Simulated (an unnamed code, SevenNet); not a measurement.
**1T (CdI2-type) TaS2 (undistorted form, which takes a superstructure on cooling): properties by level of theory**

```
level (code)         lattice constant a (Å)  lattice parameter c (Å)
-------------------  ----------------------  -----------------------
SevenNet-l3i5                             …                    6.715
LDA (unnamed code)                          3.293                    5.724
PBEsol (unnamed code)                       3.319                        …
PBE-D3(BJ) (unnamed code)                       …                        …
```

Q: Fill in the missing entries.

A: 
- SevenNet-l3i5, lattice constant a (Å): 3.376
- PBEsol (unnamed code), lattice parameter c (Å): 5.938
- PBE-D3(BJ) (unnamed code), lattice constant a (Å): 3.328
- PBE-D3(BJ) (unnamed code), lattice parameter c (Å): 5.787

Caveats: LDA has no dispersion term either, though it tends to give short spacings of layers, chains or molecules (LDA); the cell comes from a level without a dispersion term, which matters for the spacing of layers, chains or molecules (PBEsol, and SevenNet-l3i5, a machine-learned potential trained on PBE and PBE+U data). The unnamed code's density-functional and Hartree–Fock values are scalar-relativistic unless marked +SOC, with PAW data made under PBE.

The computed numbers hold no vibrational or temperature effects.
